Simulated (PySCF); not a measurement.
**Computed properties of ethylene (C2H4), SMILES C=C**

C2H4, SMILES C=C. Geometry optimised at B3LYP-D3(BJ)/def2-TZVP. The values are those of a single conformer. All values are computed for the isolated molecule unless a solvent is named; none is compared with measurement here.

**Structure.** The optimised structure has D2h symmetry. All 12 harmonic modes at B3LYP-D3(BJ)/def2-TZVP (PySCF) are real, so it is a minimum.

**Vibrations.** The strongest infrared lines (harmonic, unscaled, degenerate partners summed) lie at 978 cm⁻¹ (103 km/mol, H 86 %, C 14 %), 3228 cm⁻¹ (21 km/mol, H 89 %, C 11 %), 3131 cm⁻¹ (17 km/mol, H 96 %). The softest mode is at 837 cm⁻¹ and the zero-point energy is 32.0 kcal/mol.

**Electronic structure.** M06-2X/def2-TZVPD (PySCF) places the frontier levels at -9.15 and 0.82 eV, a gap of 9.97 eV, and gives a dipole moment of 0.00 D and a mean polarisability of 27.0 bohr³. PBE/def2-TZVPD (PySCF) at the same geometry gives -6.78 and -1.00 eV, so its gap is 4.19 eV narrower. An orbital gap is neither the optical nor the fundamental gap.

**Excitations.** TDDFT-ωB97X/def2-TZVPD (PySCF) has S1 at 7.74 eV (160 nm, f = 0.380, bright); the most intense of the 10 singlets computed lies at 7.74 eV (f = 0.38). T1 (TDA) is at 4.55 eV. TDDFT-PBE/def2-TZVPD (PySCF) puts S1 at 6.96 eV, but this is a different state (HOMO to LUMO+1); the bright HOMO to LUMO state, which is S1 with ωB97X, lies at 7.71 eV with PBE. The HOMO to LUMO+1 state is a Rydberg state and lies at 7.76 eV with ωB97X, almost level with the bright one. Rydberg states need more diffuse functions than this basis has, so the order of the two is not settled here. No vertical singlet excitation falls in the visible range (under 3.1 eV).

**NMR.** GIAO shifts at B3LYP/pcSseg-2 (PySCF) (non-relativistic, atoms alike by connectivity averaged): ¹³C at 134.0 ppm against TMS; ¹H at 5.8 ppm against TMS.

**Solvation.** SMD-M06-2X/6-31G* (PySCF) gives 1.3 kcal/mol in water, -0.9 kcal/mol in ethylethanoate, -0.7 kcal/mol in 2-propanol (1 M in both phases, gas-phase geometry); of these solvents ethylethanoate holds the molecule best.
